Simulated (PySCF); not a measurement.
**H2O: NMR shifts at several levels of theory**

How much do the NMR shifts of H2O (`O`) depend on the level of theory, and what does each level cost?

Computed with PySCF 2.14.0, with density-fitted response routines of our own, on a single molecule in the gas phase. Atoms are numbered from 0 throughout.

## (1) The molecule as given

3 atoms, charge 0, multiplicity 1; geometry from: GFN2-xTB.

Bonds of the start (Å): O0–H1 0.96, O0–H2 0.96.

## (2) NMR shieldings: mPW1PW91/pcJ-1

The job: settings as JSON, then the geometry in Å.

```
{"job": {"kind": "nmr", "xc": "mPW1PW91", "basis": "pcJ-1", "pop": false}, "charge": 0, "multiplicity": 1}
O      0.004291     0.378521    -0.002555
H     -0.768585    -0.189524    -0.011120
H      0.775774    -0.191535     0.001121
```

With the program's defaults for keys left out, this is: GIAO mPW1PW91/pcJ-1 NMR shielding, non-relativistic, gas phase.

Run with:

```console
$ OMP_NUM_THREADS=1 python probes_run.py task.json out
```

One launch serves the whole session: the jobs run in the order shown.

The log of the run:

```text
coarse grid: 2328 points
cycle   1  E = -76.3145016353  dE = -5.754e-03  |g| = 6.660e-01  |ddm| = 9.809e-01
cycle   2  E = -76.2623611367  dE =  5.214e-02  |g| = 8.802e-01  |ddm| = 7.169e-01
cycle   3  E = -76.3907756214  dE = -1.284e-01  |g| = 2.394e-02  |ddm| = 4.140e-01
cycle   4  E = -76.3908608703  dE = -8.525e-05  |g| = 3.875e-03  |ddm| = 9.974e-03
cycle   5  E = -76.3908627696  dE = -1.899e-06  |g| = 3.650e-04  |ddm| = 1.545e-03
final grid: 21952 points
cycle   6  E = -76.4056092920  dE = -4.278e-05  |g| = 2.658e-03  |ddm| = 6.608e-03
cycle   7  E = -76.4056089927  dE =  2.993e-07  |g| = 2.428e-03  |ddm| = 1.858e-03
cycle   8  E = -76.4056098369  dE = -8.441e-07  |g| = 5.254e-04  |ddm| = 1.246e-03
cycle   9  E = -76.4056098811  dE = -4.421e-08  |g| = 9.321e-06  |ddm| = 2.326e-04
cycle  10  E = -76.4056098811  dE = -1.815e-11  |g| = 8.787e-07  |ddm| = 5.972e-06
converged SCF energy = -76.4056098811

GIAO shielding tensors (ppm)
atom      isotropic    diamagn.    paramagn.     s11        s22        s33       span
  0 O      337.203     388.114     -50.910    313.953    340.143    357.514     43.561
  1 H       30.987      30.134       0.853     23.700     25.102     44.158     20.457
  2 H       30.986      30.130       0.856     23.700     25.102     44.156     20.456
```

Wall time 0.4 s (1 thread, shared host).

Shifts follow as δ = σ(reference) − σ, with reference shieldings (ppm) from runs at the same level and on the same kind of geometry: ¹H TMS 31.87, ¹⁷O H2O 337.2. The references are single molecules in the gas phase, so shifts against H2O, NH3, PH3, H3PO4 or CFCl3 are not on the usual liquid scales and can be off by tens of ppm. This molecule is itself the reference for ¹⁷O, where its shift is zero by definition. Atoms listed in one row are averaged.

| atoms | environment | σ (ppm) | δ (ppm) |
| --- | --- | --- | --- |
| H1, H2 | hydrogen on an oxygen | 30.99 | 0.88 |
| O0 | oxygen bonded to 2 H | 337.2 | 0.0 |

## (3) Shielding tensors: WP04/pcJ-1

The job: settings as JSON, then the geometry in Å.

```
{"job": {"kind": "nmr", "xc": "WP04", "basis": "pcJ-1", "pop": false}, "charge": 0, "multiplicity": 1}
O      0.004291     0.378521    -0.002555
H     -0.768585    -0.189524    -0.011120
H      0.775774    -0.191535     0.001121
```

With the program's defaults for keys left out, this is: GIAO WP04/pcJ-1 NMR shielding, non-relativistic, gas phase.

The log of the run:

```text
coarse grid: 2328 points
cycle   1  E = -77.7933170262  dE =  6.274e-02  |g| = 9.657e-01  |ddm| = 1.007e+00
cycle   2  E = -77.6034400253  dE =  1.899e-01  |g| = 1.404e+00  |ddm| = 1.094e+00
cycle   3  E = -77.9439802798  dE = -3.405e-01  |g| = 4.102e-02  |ddm| = 7.059e-01
cycle   4  E = -77.9442931047  dE = -3.128e-04  |g| = 6.310e-03  |ddm| = 2.064e-02
cycle   5  E = -77.9442982204  dE = -5.116e-06  |g| = 9.035e-04  |ddm| = 2.441e-03
final grid: 21952 points
cycle   6  E = -77.9645383279  dE = -7.532e-05  |g| = 2.611e-03  |ddm| = 7.074e-03
cycle   7  E = -77.9645383873  dE = -5.939e-08  |g| = 1.198e-03  |ddm| = 1.030e-03
cycle   8  E = -77.9645384559  dE = -6.856e-08  |g| = 9.082e-04  |ddm| = 8.656e-04
cycle   9  E = -77.9645385857  dE = -1.298e-07  |g| = 1.837e-05  |ddm| = 3.938e-04
cycle  10  E = -77.9645385858  dE = -5.573e-11  |g| = 1.288e-06  |ddm| = 8.287e-06
converged SCF energy = -77.9645385858

GIAO shielding tensors (ppm)
atom      isotropic    diamagn.    paramagn.     s11        s22        s33       span
  0 O      323.325     391.565     -68.240    297.006    320.741    352.228     55.222
  1 H       31.049      30.088       0.961     23.951     25.609     43.589     19.638
  2 H       31.048      30.085       0.964     23.950     25.609     43.587     19.637
```

It took 0.4 s on 1 thread, shared host.

This run: δ O0 0.0, H1 1.12 ppm (means over like atoms).

## (4) Shielding tensors: B97-2/pcJ-1

The job: settings as JSON, then the geometry in Å.

```
{"job": {"kind": "nmr", "xc": "B97-2", "basis": "pcJ-1", "pop": false}, "charge": 0, "multiplicity": 1}
O      0.004291     0.378521    -0.002555
H     -0.768585    -0.189524    -0.011120
H      0.775774    -0.191535     0.001121
```

Method: GIAO B97-2/pcJ-1 NMR shielding, non-relativistic, gas phase.

The log of the run:

```text
coarse grid: 2328 points
cycle   1  E = -76.3050654019  dE =  1.025e-03  |g| = 6.753e-01  |ddm| = 9.843e-01
cycle   2  E = -76.2446830180  dE =  6.038e-02  |g| = 9.094e-01  |ddm| = 7.479e-01
cycle   3  E = -76.3843875229  dE = -1.397e-01  |g| = 2.349e-02  |ddm| = 4.376e-01
cycle   4  E = -76.3844698495  dE = -8.233e-05  |g| = 4.444e-03  |ddm| = 1.002e-02
cycle   5  E = -76.3844722555  dE = -2.406e-06  |g| = 4.431e-04  |ddm| = 1.671e-03
final grid: 21952 points
cycle   6  E = -76.4005409181  dE = -4.928e-05  |g| = 3.417e-03  |ddm| = 7.010e-03
cycle   7  E = -76.4005401697  dE =  7.484e-07  |g| = 3.477e-03  |ddm| = 2.638e-03
cycle   8  E = -76.4005419645  dE = -1.795e-06  |g| = 5.636e-04  |ddm| = 1.730e-03
cycle   9  E = -76.4005420167  dE = -5.218e-08  |g| = 1.031e-05  |ddm| = 2.572e-04
cycle  10  E = -76.4005420167  dE = -1.913e-11  |g| = 1.590e-06  |ddm| = 5.527e-06
converged SCF energy = -76.4005420167

GIAO shielding tensors (ppm)
atom      isotropic    diamagn.    paramagn.     s11        s22        s33       span
  0 O      335.722     388.111     -52.388    311.965    338.557    356.646     44.681
  1 H       31.071      30.183       0.888     23.818     25.255     44.139     20.321
  2 H       31.070      30.179       0.891     23.817     25.255     44.137     20.320
```

Run time: 0.4 s. Hardware: 1 thread, shared host.

In short: δ O0 0.0, H1 0.86 ppm (means over like atoms).

## (5) NMR shieldings: BHandHLYP/pcJ-1

The job: settings as JSON, then the geometry in Å.

```
{"job": {"kind": "nmr", "xc": "BHandHLYP", "basis": "pcJ-1", "pop": false}, "charge": 0, "multiplicity": 1}
O      0.004291     0.378521    -0.002555
H     -0.768585    -0.189524    -0.011120
H      0.775774    -0.191535     0.001121
```

With the program's defaults for keys left out, this is: GIAO BHandHLYP/pcJ-1 NMR shielding, non-relativistic, gas phase.

The log of the run:

```text
coarse grid: 2328 points
cycle   1  E = -76.3152269002  dE = -5.564e-02  |g| = 5.861e-01  |ddm| = 9.720e-01
cycle   2  E = -76.3166643033  dE = -1.437e-03  |g| = 6.060e-01  |ddm| = 5.381e-01
cycle   3  E = -76.3746689070  dE = -5.800e-02  |g| = 2.120e-02  |ddm| = 2.702e-01
cycle   4  E = -76.3747394142  dE = -7.051e-05  |g| = 3.709e-03  |ddm| = 8.438e-03
cycle   5  E = -76.3747421601  dE = -2.746e-06  |g| = 3.146e-04  |ddm| = 2.593e-03
final grid: 21952 points
cycle   6  E = -76.3848039891  dE = -1.825e-05  |g| = 1.260e-03  |ddm| = 2.985e-03
cycle   7  E = -76.3848040707  dE = -8.159e-08  |g| = 9.780e-04  |ddm| = 9.515e-04
cycle   8  E = -76.3848042132  dE = -1.425e-07  |g| = 1.921e-04  |ddm| = 4.831e-04
cycle   9  E = -76.3848042195  dE = -6.270e-09  |g| = 1.216e-05  |ddm| = 9.530e-05
cycle  10  E = -76.3848042195  dE = -5.967e-11  |g| = 1.375e-06  |ddm| = 1.366e-05
converged SCF energy = -76.3848042195

GIAO shielding tensors (ppm)
atom      isotropic    diamagn.    paramagn.     s11        s22        s33       span
  0 O      338.493     388.335     -49.842    316.550    340.062    358.868     42.318
  1 H       30.738      29.987       0.751     23.354     24.689     44.171     20.817
  2 H       30.737      29.984       0.753     23.353     24.688     44.168     20.815
```

Wall time 0.4 s (1 thread, shared host).

Key values: δ O0 0.0, H1 1.27 ppm (means over like atoms).

## (6) Shielding tensors: CAM-B3LYP/pcJ-1

The job: settings as JSON, then the geometry in Å.

```
{"job": {"kind": "nmr", "xc": "CAM-B3LYP", "basis": "pcJ-1", "pop": false}, "charge": 0, "multiplicity": 1}
O      0.004291     0.378521    -0.002555
H     -0.768585    -0.189524    -0.011120
H      0.775774    -0.191535     0.001121
```

Level: GIAO CAM-B3LYP/pcJ-1 NMR shielding, non-relativistic, gas phase.

The log of the run:

```text
coarse grid: 2328 points
cycle   1  E = -76.3125834270  dE = -4.148e-02  |g| = 6.481e-01  |ddm| = 9.685e-01
cycle   2  E = -76.2977648695  dE =  1.482e-02  |g| = 7.441e-01  |ddm| = 6.144e-01
cycle   3  E = -76.3839169730  dE = -8.615e-02  |g| = 2.549e-02  |ddm| = 3.214e-01
cycle   4  E = -76.3840031081  dE = -8.614e-05  |g| = 4.162e-03  |ddm| = 9.197e-03
cycle   5  E = -76.3840062561  dE = -3.148e-06  |g| = 4.169e-04  |ddm| = 2.868e-03
final grid: 21952 points
cycle   6  E = -76.4000243264  dE = -4.191e-05  |g| = 1.595e-03  |ddm| = 3.827e-03
cycle   7  E = -76.4000243862  dE = -5.976e-08  |g| = 1.101e-03  |ddm| = 9.583e-04
cycle   8  E = -76.4000245484  dE = -1.622e-07  |g| = 4.003e-04  |ddm| = 6.123e-04
cycle   9  E = -76.4000245717  dE = -2.323e-08  |g| = 1.224e-05  |ddm| = 1.599e-04
cycle  10  E = -76.4000245717  dE = -5.569e-11  |g| = 1.565e-06  |ddm| = 1.411e-05
converged SCF energy = -76.4000245717

GIAO shielding tensors (ppm)
atom      isotropic    diamagn.    paramagn.     s11        s22        s33       span
  0 O      342.015     388.037     -46.022    320.129    346.476    359.439     39.310
  1 H       30.880      30.097       0.783     23.561     24.915     44.164     20.603
  2 H       30.879      30.093       0.786     23.560     24.914     44.162     20.602
```

Run time: 0.5 s. Hardware: 1 thread, shared host.

In short: δ O0 0.0, H1 1.03 ppm (means over like atoms).

## (7) Shielding tensors: wB97X-D/pcJ-1

The job: settings as JSON, then the geometry in Å.

```
{"job": {"kind": "nmr", "xc": "wB97X-D", "basis": "pcJ-1", "pop": false}, "charge": 0, "multiplicity": 1}
O      0.004291     0.378521    -0.002555
H     -0.768585    -0.189524    -0.011120
H      0.775774    -0.191535     0.001121
```

Level: GIAO wB97X-D/pcJ-1 NMR shielding, non-relativistic, gas phase.

The log of the run:

```text
coarse grid: 2328 points
cycle   1  E = -76.3203323950  dE = -6.116e-02  |g| = 6.363e-01  |ddm| = 9.725e-01
cycle   2  E = -76.3212854888  dE = -9.531e-04  |g| = 6.668e-01  |ddm| = 5.673e-01
cycle   3  E = -76.3896242082  dE = -6.834e-02  |g| = 2.590e-02  |ddm| = 2.829e-01
cycle   4  E = -76.3897142614  dE = -9.005e-05  |g| = 4.879e-03  |ddm| = 1.030e-02
cycle   5  E = -76.3897194475  dE = -5.186e-06  |g| = 4.898e-04  |ddm| = 4.097e-03
final grid: 21952 points
cycle   6  E = -76.4040145927  dE = -5.704e-05  |g| = 2.664e-03  |ddm| = 1.133e-02
cycle   7  E = -76.4040149632  dE = -3.705e-07  |g| = 2.415e-03  |ddm| = 2.568e-03
cycle   8  E = -76.4040158481  dE = -8.850e-07  |g| = 2.727e-04  |ddm| = 1.151e-03
cycle   9  E = -76.4040158685  dE = -2.037e-08  |g| = 4.402e-05  |ddm| = 3.460e-04
cycle  10  E = -76.4040158696  dE = -1.084e-09  |g| = 4.874e-06  |ddm| = 1.008e-04
cycle  11  E = -76.4040158696  dE = -2.483e-11  |g| = 1.142e-06  |ddm| = 1.316e-05
converged SCF energy = -76.4040158696

GIAO shielding tensors (ppm)
atom      isotropic    diamagn.    paramagn.     s11        s22        s33       span
  0 O      336.760     388.450     -51.689    313.129    338.588    358.564     45.434
  1 H       30.981      30.165       0.816     23.701     25.095     44.148     20.448
  2 H       30.980      30.161       0.819     23.700     25.094     44.146     20.446
```

It took 0.4 s on 1 thread, shared host.

This run: δ O0 0.0, H1 0.96 ppm (means over like atoms).

[end of part 1 of 2]
